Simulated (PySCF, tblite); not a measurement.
Task: Give a GFN2-xTB geometry of `C(/CNC)=C\C`.

Result: 
```xyz
17
C5H11N angstrom
C      2.793    0.008    0.639
C      1.580   -0.572   -0.009
C      0.487    0.107   -0.316
C     -0.737   -0.502   -0.940
N     -1.909   -0.539   -0.074
C     -2.472    0.757    0.244
H      3.656   -0.091   -0.021
H      3.021   -0.527    1.560
H      2.649    1.061    0.870
H      1.640   -1.628   -0.243
H      0.426    1.163   -0.087
H     -0.525   -1.534   -1.236
H     -1.018    0.063   -1.835
H     -1.676   -1.033    0.783
H     -2.713    1.269   -0.688
H     -3.395    0.604    0.803
H     -1.814    1.408    0.838
```

Orientation and origin are arbitrary. Atoms count from 1 in this order. The C–C distances run from 1.323 Å (C2=C3, drawn double) to 1.503 Å (C3–C4, drawn single), a spread of 0.180 Å. Of the pairs four or more bonds apart, H13···H15 is among the closest relative to their van der Waals radii: 2.38 Å, 99 % of the sum of Bondi's values. N5 (secondary amine nitrogen) is pyramidal (angles 114.8°, 109.8° and 109.3°, sum 333.9°, 0.38 Å off the plane of its three neighbours).

Bonds between heavy atoms (Å): C1–C2 1.493, C2=C3 1.323, C3–C4 1.503, C4–N5 1.457, N5–C6 1.449.

Computed geometry: GFN2-xTB, gas phase.

Point group: C1 (no symmetry element, even within 0.4 Å). Its GFN2-xTB frequencies are all real (lowest 40 cm⁻¹). The numbers are those of one conformer (C2–C3–C4–N5 112°, C3–C4–N5–C6 68°). 3 starts were optimised and ended at 0.00, 0.06 and 0.97 kcal/mol (GFN2-xTB); the lowest of these is shown.

Time and hardware: one of the runs behind this, the PBE0/pcSseg-1 NMR shielding run (17 atoms in its input), needed 15 s of wall time on one thread (processor not recorded).
